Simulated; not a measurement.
The input, for the program:

```yaml
crystal:
  periodic: [false, false, false]
  atoms:
    - {symbol: S, position_ang: [0.000000, 0.000000, 0.000000]}
    - {symbol: Li, position_ang: [0.000000, 0.000000, 2.221000]}
basis:
  gaussian: {orbitals: "6-31++G**"}
total_charge: 1
magnetization: {spin_polarized: false, initial_magnetization: 2}
correlation: {active_space: {window: {electrons: 6, orbitals: 5}}}
```

```sh
$ dft run in.yaml --threads 1 --pin off --events-out ev --progress --plain --max-ram 2393MiB
```

The program prints:

```
375 factors; integrals over basis functions are off by at most 5.7e-4 eV
mean field evaluation 1: about -11012.8531 eV, gradient 1.0e1 eV
mean field evaluation 2: about -11012.8931 eV, gradient 1.0e1 eV
mean field evaluation 4: about -11013.2185 eV, gradient 5.1e-1 eV
mean field evaluation 8: about -11013.2202 eV, gradient 3.7e-5 eV
mean field evaluation 16: about -11012.4646 eV, gradient 9.3e-2 eV
mean field evaluation 32: about -11013.2147 eV, gradient 2.5e-1 eV
mean field evaluation 64: about -11012.4653 eV, gradient 1.8e-4 eV
mean field -11013.22020290 eV, -404.7283774279 hartree, gradient 3.5e-6 eV, S^2 2.000000; 9 other end points of the search recorded, 0 dependent functions left out
reference -11013.22020290 eV, -404.7283774279 hartree; 10, 8 occupied and 32, 34 virtual orbitals, 375 factors
state -11013.61044905 eV, -404.7427187093 hartree
Total energy: -11013.61044905 eV, -404.7427187093 hartree
```

Ran on 1 thread of Arm Neoverse V1, shared host: 0.69 s wall, 0.07 GiB peak host memory.
